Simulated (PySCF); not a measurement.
**Structure from NMR data**

An unknown has the formula C$_{7}$H$_{7}$F. Its calculated NMR data are:

¹H NMR (300 MHz, computed): δ 7.66 (m, 2H), 7.59 (m, 2H), 7.53 (m, 1H), 5.71 (m, 2H).

¹³C{¹H} NMR (computed): δ 146.8 (C), 135.2 (CH), 133.4 (CH), 129.3 (CH), 88.6 (CH2).

PySCF calculation with shieldings: GIAO B97-2/pcSseg-2 and PBE0-D3(BJ)/def2-TZVP geometry; single conformer, averaged over atoms made equivalent by symmetry, fast rotation or ring inversion, isolated molecule, no relativistic terms.

Referencing at the same level of theory: TMS for ¹H (σref 31.64) and ¹³C (σref 185.38).

Task: Which candidate is it?
A. Cc1cccc(F)c1
B. FCc1ccccc1
C. Cc1ccc(F)cc1

Result: B. 

1. Rings plus π bonds: 4 (1 ring in the answer).
2. 5 carbon signals for 7 carbons: some carbons are equivalent by symmetry or fast rotation.
3. Carbon types of the structure: 1 × C, 5 × CH, 1 × CH2, which accounts for all hydrogens.
4. δC 146.8: substituted aromatic carbon.
5. δC 135.2, 133.4, 129.3: aromatic CH; the aromatic region.
6. δC 88.6: sp3 CH2 bonded to F, on an aromatic ring; deshielded by the electronegative neighbour.
7. δH 7.66, 7.59, 7.53: hydrogen on an aromatic CH; it sits in the deshielding region of the aromatic ring current.
8. δH 5.71: hydrogen on an sp3 CH2 bonded to F, on an aromatic ring; its carbon carries F, which withdraws density.

The others: Cc1ccc(F)cc1 would give 3 signals for carbon-bound and other non-exchanging H, not 4; Cc1cccc(F)c1 would give 7 carbon signals, not 5.

Splittings by ¹⁹F in the carbon and heteronuclear signals aren't shown, as no couplings were computed. Shifts are as computed. Against solution values, carbons near 30 ppm lie about +3 ppm off and those near 130 ppm about +7 ppm. Of 1309 compounds with measured shifts, 239 miss one by over three times the rms of a fit or turn the order of signals round; such compounds aren't used in these exercises. Multiplicities follow the n + 1 count of equivalent neighbours, as no J values were calculated; m marks all less simple cases, F and P coupling included.

Run times: 3 timed runs behind this (B97-2/pcSseg-2 NMR shielding; inputs of 15 atoms) took 33 s to 2 min of wall time each, on 2 threads of various Intel Xeon processors. The hosts were shared with other jobs.
